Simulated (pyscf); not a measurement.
Optimised with ωB97X-D3(BJ)/def2-SVP in PySCF.

Question: Estimate by transition-state theory the rate constant of AsH₃ + water (H₂O) -> HO–AsH₂ + hydrogen (H₂) (singlet surface; As–H, H–O broken, As–O, H–H formed) at 1200 K, with ωB97M-D3(BJ)/def2-TZVP energies (ideal gas, 1 atm, RRHO with modes under 100 cm⁻¹ raised to 100, one conformer, R ln 2 for chiral ones without a mode under 150 cm⁻¹; no tunnelling).

Answer: The electronic barrier is 61.1 kcal/mol and the thermal terms add +34.8, so ΔG‡ = 95.9 kcal/mol. With k_BT/h = 2.50e+13 s⁻¹ and RT = 2.385 kcal/mol, and a volume of 1.64e-19 cm³ per molecule at 1 atm, k = 1.4e-23 cm³ molecule⁻¹ s⁻¹. Wigner's tunnelling factor for 1351i cm⁻¹ would be 1.11. A shift of 1 kcal/mol in the barrier changes k by a factor 1.5. The same reactants have a lower saddle for hydrogen exchange, which swaps an H of AsH₃ with one of H₂O and so gives the same molecules back (barrier +51.3 kcal/mol at ωB97M-D3(BJ)/def2-TZVP, against +61.1 kcal/mol here). This is the saddle that the search found; another between the same sides may lie lower. Elements up to Kr have no core potential and no relativistic terms here.
